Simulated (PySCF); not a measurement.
Adiabatic ionisation energy: calculation against experiment

Computed at ωB97X-D3(BJ)/ma-def2-TZVP // PBE0-D3(BJ)/def2-SVP with PySCF (density fitting, grid level 2). The prefix ma- adds one diffuse s and one diffuse p function on all atoms but H. Zero-point energies come from unscaled PBE0-D3(BJ)/def2-SVP harmonic frequencies.

```tsv
molecule	computed / eV	measured / eV	difference
tetrahydrothiophene, C1CCSC1 (C4H8S)	8.34	8.38	-0.04
5-methyl-1,3-cyclopentadiene, CC1C=CC=C1 (C6H8)	8.20	8.45	-0.25
ethyl methyl sulfide, CCSC (C3H8S)	8.52	8.55	-0.03
ethenethione, C=C=S (C2H2S)	8.89	8.77	0.12
1,2-pentadiene, C=C=CCC (C5H8)	8.92	9.25	-0.33
CCOC (C3H8O)	9.54	9.72	-0.18
C#CCCC (C5H8)	9.81	10.10	-0.29
S (H2S)	10.48	10.46	0.02
methoxyacetonitrile, COCC#N (C3H5NO)	10.68	10.75	-0.07
CC(C)F (C3H7F)	10.95	11.08	-0.13
F[SiH2]F (F2H2Si)	12.17	12.20	-0.03
```

Measured values: NIST Chemistry WebBook, evaluated or the median of agreeing entries. Mean signed difference -0.11 eV, mean absolute 0.13 eV, over these rows.

Notes. 2-fluoropropane: C1 and C3 are equivalent in the parent, but the relaxed radical cation is symmetry-broken (Cs to C1), which is often an artefact of the method; its spin populations, distances and adiabatic value belong to that structure.

Problem. What do calculation and experiment give for chloroform, `ClC(Cl)Cl` (CHCl3)?

Solution. Computed 11.49 eV, measured 11.37 eV.

Timing: 12 timed runs behind this (inputs of 3 to 14 atoms) needed 8.3 s to 18 min of wall time each (median 7.9 min), on one thread of various Arm Neoverse and Intel Xeon processors. The hosts were shared with other jobs, which can slow a run.
